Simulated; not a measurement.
# Hexagonal-diamond C (model structure): properties by level of theory

```
level (code)           lattice parameter a (Å)  c axis length (Å)
---------------------  -----------------------  -----------------
PBEsol                          2.499              4.161
PBE-D3(BJ)                      2.501              4.163
r²SCAN                          2.503              4.169
r²SCAN-D4                       2.499              4.162
r²SCAN+rVV10                    2.501              4.166
```

The program's density-functional and Hartree–Fock values are scalar-relativistic unless marked +SOC, with PAW data made under PBE.

Static lattice: no zero-point or thermal effects.

A model structure was made by putting elements into a prototype or built by hand; here it ended with the formula and space group of a phase in our tables.

The program is a code for electronic structure.
